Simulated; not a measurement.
We consider zinc-blende AlP, described by r²SCANh (PAW).

Numerical settings: plane-wave cutoff 520 eV, 8×8×8 k mesh, Fermi–Dirac smearing 0.01 eV, scalar-relativistic PAW data made under PBE.

Cell (relaxed at this level):

```
CELL_PARAMETERS angstrom
      0.00000     2.73573     2.73573
      2.73573     0.00000     2.73573
      2.73573     2.73573     0.00000
ATOMIC_POSITIONS crystal
  Al 0.00000 0.00000 0.00000
  P  0.25000 0.25000 0.25000
```

Problem. Estimate the smallest direct gap on the k points sampled, width of the whole s-p valence band, pressure derivative B′ of the bulk modulus and band gap that the calculation returns.

Solution. 
* **smallest direct gap on the k points sampled**: 4.45 eV
* **width of the whole s-p valence band**: 12.42 eV
* **pressure derivative B′ of the bulk modulus**: 4.0
* **band gap**: 2.40 eV (on the SCF k mesh) (indirect)

Static lattice: no zero-point or thermal effects.
